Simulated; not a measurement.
in.yaml

```yaml
crystal:
  periodic: [false, false, false]
  atoms:
    - {symbol: B, position_ang: [0.002337, -0.001845, -0.954743]}
    - {symbol: B, position_ang: [0.001504, -0.017987, 0.589573]}
    - {symbol: Si, position_ang: [0.049468, 0.041323, 2.522313]}
    - {symbol: H, position_ang: [-0.053309, -0.021491, -2.157143]}
basis:
  gaussian: {orbitals: cc-pVDZ}
magnetization: {spin_polarized: true, initial_magnetization: 3}
hamiltonian: {xc: hf}
output: {forces: true, orbitals: {seedname: orbitals}}
```

```sh
$ dft run in.yaml --threads 1 --pin off --events-out ev --progress --plain --max-ram 2393MiB
```

Output:

```
493 factors; integrals over basis functions are off by at most 1.3e-3 eV
mean field evaluation 1: about -9215.4496 eV, gradient 9.6e0 eV
mean field evaluation 2: about -9215.5503 eV, gradient 9.6e0 eV
mean field evaluation 4: about -9216.8362 eV, gradient 9.6e-1 eV
mean field evaluation 8: about -9216.8662 eV, gradient 1.8e-1 eV
mean field evaluation 16: about -9216.8686 eV, gradient 9.6e-4 eV
mean field evaluation 32: about -9213.0410 eV, gradient 1.2e1 eV
mean field evaluation 64: about -9216.8679 eV, gradient 1.7e-3 eV
mean field evaluation 96: about -9216.8672 eV, gradient 1.1e-3 eV
mean field evaluation 128: about -9216.8656 eV, gradient 3.4e-2 eV
mean field evaluation 160: about -9212.0195 eV, gradient 1.2e1 eV
mean field evaluation 192: about -9214.1176 eV, gradient 8.7e0 eV
mean field evaluation 224: about -9216.8642 eV, gradient 1.8e-1 eV
mean field evaluation 256: about -9215.3794 eV, gradient 7.8e-1 eV
mean field evaluation 288: about -9216.8680 eV, gradient 4.9e-3 eV
mean field evaluation 320: about -9215.9705 eV, gradient 1.3e-2 eV
mean field evaluation 352: about -9216.8621 eV, gradient 6.7e-2 eV
mean field evaluation 384: about -9216.8686 eV, gradient 6.2e-3 eV
mean field -9216.86860328 eV, -338.7136737525 hartree, gradient 5.6e-10 eV, S^2 3.798997; 3 other end points of the search recorded, 0 dependent functions left out
the calculation of the forces begins
reference -9216.86860328 eV, -338.7136737525 hartree; 14, 11 occupied and 37, 40 virtual orbitals, 493 factors
Total energy: -9216.86860328 eV, -338.7136737525 hartree
Atom 0 at     0.002337    -0.001845    -0.954743 Å, force    -0.073017    -0.056067    -1.151768 eV/Å
Atom 1 at     0.001504    -0.017987     0.589573 Å, force     0.019026    -0.006507    -0.530074 eV/Å
Atom 2 at     0.049468     0.041323     2.522313 Å, force     0.010706     0.027061     1.047995 eV/Å
Atom 3 at    -0.053309    -0.021491    -2.157143 Å, force     0.043284     0.035513     0.633847 eV/Å
Dipole moment:    -0.009551    -0.006896    -0.281587 e Å
```

Forces (eV/Å):
```
B   -0.073 -0.056 -1.152
B    0.019 -0.007 -0.530
Si   0.011  0.027  1.048
H    0.043  0.036  0.634
```

Ran on 1 thread of Arm Neoverse V2, shared host: 2.6 s wall, 0.1 GiB peak host memory.
